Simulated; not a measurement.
An input meant for Si3H4 (charge 0, singlet).

```yaml
crystal:
  periodic: [false, false, false]
  atoms:
    - {symbol: Si, position_ang: [-0.463146, 2.828790, -1.075238]}
    - {symbol: Si, position_ang: [2.207199, 0.651158, 2.018674]}
    - {symbol: Si, position_ang: [-1.072100, -2.139522, -0.580585]}
    - {symbol: H, position_ang: [-1.377162, 5.584704, -2.584893]}
    - {symbol: H, position_ang: [-3.748386, -3.422046, 0.819619]}
    - {symbol: H, position_ang: [4.548400, 0.740784, 4.303435]}
    - {symbol: H, position_ang: [-0.094805, -4.243867, -2.901034]}
basis:
  gaussian: {orbitals: def2-mTZVPP, final_grid: {core_spheres: 8, valence_spheres: 7, degree: 23}}
hamiltonian: {xc: {name: PBE-QIDH}}
scf: {omitted_lower_state_checks: [starts]}
output: {forces: true}
```

```sh
$ dft run in.yaml --threads 4 --pin off --events-out ev --progress --plain --max-ram 3916MiB
```

Output, abridged:

```
Functional definition: PBE-QIDH
938 factors; integrals over basis functions are off by at most 2.9e-4 eV
mean field evaluation 1: about -23637.9458 eV, gradient 3.1e1 eV
mean field evaluation 2: about -23637.9472 eV, gradient 3.1e1 eV
mean field evaluation 4: about -23621.6870 eV, gradient 5.0e1 eV
mean field evaluation 8: about -23649.1022 eV, gradient 1.9e0 eV
mean field evaluation 16: about -23649.1343 eV, gradient 1.1e-2 eV
mean field evaluation 32: about -23649.1343 eV, gradient 7.9e-5 eV
mean field -23649.13430167 eV, -869.0896556273 hartree, gradient 8.6e-6 eV, S^2 0.000000; 0 other end points of the search recorded, 0 dependent functions left out; unrestricted orbitals would lower it
15 core orbitals not correlated: weight in the atoms' cores, before any rotation towards them, 1.000 or more for the frozen orbitals, at most 0.000 for the correlated occupied ones
reference -23649.13431716 eV, -869.0896561967 hartree; 8, 8 occupied and 78, 78 virtual orbitals, 938 factors
second order -15.20851057 eV of doubles, -0.00000000 eV of singles
Total energy: -23654.20382069 eV, -869.2759570150 hartree
Atom 0 at    -0.463146     2.828790    -1.075238 Å, force    -0.266267     0.962837    -0.475940 eV/Å
Atom 1 at     2.207199     0.651158     2.018674 Å, force     0.795114     0.091529     0.763276 eV/Å
Atom 2 at    -1.072100    -2.139522    -0.580585 Å, force    -0.662800    -1.321258    -0.359037 eV/Å
Atom 3 at    -1.377162     5.584704    -2.584893 Å, force     0.428215    -1.151510     0.676188 eV/Å
Atom 4 at    -3.748386    -3.422046     0.819619 Å, force     1.173150     0.516151    -0.646127 eV/Å
Atom 5 at     4.548400     0.740784     4.303435 Å, force    -0.997508     0.016497    -0.985416 eV/Å
Atom 6 at    -0.094805    -4.243867    -2.901034 Å, force    -0.469904     0.885754     1.027056 eV/Å
Dipole moment:     0.042702     0.085213     0.022805 e Å
Checks for a lower state left out: starts
```

Question: Something in this input is off. What?

Answer: The geometry is stretched to more than twice its size. Self-consistency was reached. The result belongs to that input, not to the species as meant. The restricted singlet is unstable: a solution with broken spin symmetry lies lower.

Run time: the calculation behind this (7 atoms in its input) took 2 s (wall time) on 4 threads of Arm Neoverse V1. The host was shared with other jobs. The program was a development build.
